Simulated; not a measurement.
Basis-set extrapolation for C6H8, SMILES `CC=C=C=CC` (PBE0-D4/def2-TZVP geometry, frozen core, the Gaussian-basis code of the program). Multiplicity 1, RHF reference.

```tsv
	def2-TZVPP	def2-QZVPP
HF	-231.857497	-231.867564
MP2 correlation	-0.969319	-1.030397
CCSD(T) correlation	-1.064316	not run
```

Energies in hartree. Use E(X) = E(∞) + A·exp(−7.88·√X) for Hartree–Fock and E(X) = E(∞) + B·X^(−2.97) for correlation, with X = 3 and 4, and add CCSD(T) minus MP2 of the smaller set to the MP2 limit.

**Question.** What is the CCSD(T) energy at the basis-set limit?

**Answer.** HF limit: -231.867564 + (-0.010067) × 0.13774 = -231.86895. MP2 limit: -1.030397 + (-0.061078) × 0.74074 = -1.07564. Higher-order term: -1.064316 − (-0.969319) = -0.09500. Total: -233.03959 hartree, 73.9 kcal/mol below CCSD(T)/def2-TZVPP.

Wall-clock times of runs on this molecule (14 atoms): PBE0-D4/def2-TZVPP single point, 3.5 s; CCSD(T)/def2-TZVPP single point, 19 min. They ran on 4 threads of Arm Neoverse V1. The hosts were shared with other jobs. The program was a development build.
